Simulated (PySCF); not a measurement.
An unknown gives this computed stick spectrum. Computed with TDDFT B3LYP/def2-SVPD, vertical, gas phase, core orbitals frozen in the response (PySCF). Geometries: GFN2-xTB, one conformer each.

| state | λ (nm) | f |
| --- | --- | --- |
| S1 | 206.8 | 0.0088 |
| S2 | 191.0 | 0.0066 |
| S3 | 184.6 | 0.0077 |
| S4 | 177.9 | 0.0078 |
| S5 | 175.1 | 0.0045 |
| S6 | 171.3 | 0.025 |
| S7 | 168.9 | 0.0017 |
| S8 | 168.2 | 0.019 |

Triplets computed (Tamm–Dancoff): 5.74, 6.40, 6.56 eV.

Question: Which structure fits?
A. `N#CC1CC1`
B. `N[C@H]1CC=NCC1`
C. `N[SiH2][C@H]([SiH3])[SiH2]Cl`
D. `C1=CNC=C1`

Answer: C. Its S1 lies at 6.00 eV; the nearest of the others has S1 at 5.46 eV. S1 is HOMO→LUMO (89%), HOMO→LUMO+1 (9%). Löwdin shares by element: HOMO nitrogen 59%, hydrogen 15% or more, silicon 14% or more; LUMO silicon 44%, carbon 9% (atoms not listed hold the other 48%). At the same level the other candidates give, for their lowest levels:
- `N[C@H]1CC=NCC1`: 254 nm (f 0.004); 218 nm (f 0.007); 203 nm (f 0.011); 197 nm (f 0.020); 187 nm (f 0.004); T1 4.15 eV; HOMO -6.55, LUMO -0.23 eV
- `N#CC1CC1`: 175 nm (f 0.002); 163 nm (f 0.024); 158 nm (f 0.005); 154 nm (f 0.006); 149 nm (f 0.083); T1 6.25 eV; HOMO -8.40, LUMO 0.04 eV
- `c1cc[nH]c1`: 227 nm (f 0.000); 195 nm (f 0.003); 192 nm (f 0.000); 191 nm (f 0.035); 190 nm (f 0.167); T1 4.45 eV; HOMO -5.94, LUMO 0.51 eV

Shape of the structure used: `[NH2:1][SiH2:2][C@H:3]([SiH3:4])[SiH2:5][Cl:6]`: N1–Si2–C3–Si4 61°, Si2–C3–Si5–Cl6 -64°, H–N1–Si2–C3 173°, H–N1–Si2–C3 -50°.

Time and hardware: 4 timed runs behind this (TDDFT B3LYP/def2-SVPD; inputs of 10 to 17 atoms) took 8.5 to 33 s of wall time each, on one thread (processor not recorded).
